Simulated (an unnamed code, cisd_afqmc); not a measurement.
Species: CHO, charge 0, doublet.
wB97X-D3(BJ)/def2-SVP geometry:
```
C
O 1 1.1335
H 1 1.9664 2 116.48
```
Charge 0, spin multiplicity 2.

Total energies in cc-pVTZ, 11 correlated electrons, 2 frozen orbitals. Radicals and triplets start from unrestricted determinants; spin-orbit coupling is neglected. Correlated methods leave the cores frozen. No relativity. The Monte Carlo rows (phaseless AFQMC, CISD trial, step 0.005/hartree) carry one-sigma bars that omit the constraint's bias. Outlying blocks are dropped, and bars are widened where a walk drifts. Over all cases where full CI ran beside it in this data, AFQMC minus full CI had a median of +0.1 mEh and passed +0.4 mEh in a tenth of the cases.

```json
[
 {"method": "HF", "program": "unnamed code", "energy (Eh)": "-113.26814", "minus AFQMC/CISD (mEh)": "382.8 ± 0.3"},
 {"method": "MP2", "program": "unnamed code", "energy (Eh)": "-113.62740", "minus AFQMC/CISD (mEh)": "23.5 ± 0.3"},
 {"method": "CCSD", "program": "unnamed code", "energy (Eh)": "-113.63209", "minus AFQMC/CISD (mEh)": "18.8 ± 0.3"},
 {"method": "CCSD(T)", "program": "unnamed code", "energy (Eh)": "-113.64961", "minus AFQMC/CISD (mEh)": "1.3 ± 0.3"},
 {"method": "AFQMC/CISD", "program": "cisd_afqmc", "energy (Eh)": "-113.6509 ± 0.0003", "minus AFQMC/CISD (mEh)": "0.0"}
]
```

The unnamed code is a quantum-chemistry and plane-wave program.
